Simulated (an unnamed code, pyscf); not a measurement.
H₂Al–PH₂ → H₂Al–PH₂, a concerted two-bond exchange on the singlet surface: H–P, Al–H broken, H–P, Al–H formed. Optimised with ωB97X-D3(BJ)/def2-SVP in PySCF. Wave-function energies: unnamed code, frozen core, RHF or UHF references. In kJ/mol, from the reactant's lowest minimum found.

```json
[
 {"level": "r²SCAN/def2-TZVP", "barrier": "289.75", "reaction energy": "0.00"},
 {"level": "PBE/def2-TZVP", "barrier": "272.02", "reaction energy": "0.00"},
 {"level": "CCSD(T)/cc-pV(D+d)Z", "barrier": "301.33", "reaction energy": "0.00"},
 {"level": "CCSDT(Q)/cc-pV(D+d)Z", "barrier": "(withheld)", "reaction energy": "0.00"},
 {"level": "CCSD(T)/cc-pV(T+d)Z", "barrier": "300.50", "reaction energy": "0.00"},
 {"level": "CCSD(T)/cc-pV(Q+d)Z", "barrier": "(withheld)", "reaction energy": "0.00"}
]
```

Q: Fill in the missing entries.

A: 
- CCSDT(Q)/cc-pV(D+d)Z, barrier: 298.62
- CCSD(T)/cc-pV(Q+d)Z, barrier: 301.76

In cc-pV(D+d)Z, going from CCSD(T) to CCSDT(Q) shifts the barrier by -2.71 and the reaction energy by 0.00 kJ/mol. With HF in the quadruple-zeta basis and the correlation energy extrapolated as X⁻³ from X = 3, 4, CCSD(T) gives 302.85 and 0.00; adding the double-zeta shift gives ΔE‡ = 300.14 and ΔE = 0.00 kJ/mol, without core correlation, relativity or geometry relaxation at these levels. The same reactants have a lower exit, to PH₃ + AlH [singlet] (barrier +247.22 kJ/mol at ωB97M-D3(BJ), against +294.20 kJ/mol here). This is the saddle that the search found; another between the same sides may lie lower. A restricted solution here is unstable towards spin polarisation, so biradical character is likely and single-reference numbers are less safe.
